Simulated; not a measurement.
in.yaml

```yaml
crystal:
  periodic: [false, false, false]
  atoms:
    - {symbol: Si, position_ang: [0.000000, -0.060560, 1.276738]}
    - {symbol: Al, position_ang: [0.000000, 0.019806, -1.368563]}
    - {symbol: H, position_ang: [0.000000, 1.157247, 1.059674]}
basis:
  gaussian: {orbitals: 6-31G, occupation: {up: {"A'": 12, "A''": 2}, down: {"A'": 12, "A''": 2}}}
correlation: {method: fci, electrons: outside_noble_gas}
```

```sh
$ dft run in.yaml --threads 1 --pin off --events-out ev --progress --plain --max-ram 2393MiB
```

Log:

```
the irreps are read with x along [0.000, 1.000, 0.000], y along [0.000, 0.000, 1.000] and z along [1.000, 0.000, 0.000] of the geometry given
560 factors; integrals over basis functions are off by at most 1.3e-7 eV
mean field evaluation 1: about -14454.8025 eV, gradient 6.7e0 eV
mean field evaluation 2: about -14455.1852 eV, gradient 2.7e-1 eV
mean field evaluation 4: about -14455.1866 eV, gradient 1.1e-3 eV
mean field -14455.18657514 eV, -531.2183085591 hartree, gradient 4.0e-6 eV, S^2 0.000000; 0 other end points of the search recorded, 0 dependent functions left out; unrestricted orbitals would lower it
mean field evaluation 8: about -14455.1650 eV, gradient 5.7e0 eV
10 core orbitals not correlated: weight in the atoms' cores, before any rotation towards them, 1.000 or more for the frozen orbitals, at most 0.000 for the correlated occupied ones
reference -14455.18657514 eV, -531.2183085591 hartree; 4, 4 occupied and 14, 14 virtual orbitals, 560 factors
state -14457.74868594 eV, -531.3124643944 hartree
Total energy: -14457.74868594 eV, -531.3124643944 hartree
```

Natural occupations: 1.9779 1.9489 1.8967 1.5497 0.4036 0.0698 0.0503 0.0453 0.0193 0.0106 0.0081 0.0052 0.0046 0.0041 0.0024 0.0015 0.0013 0.0008.

Ran on 1 thread of Arm Neoverse V1, shared host: 24 s wall, 0.43 GiB peak host memory.
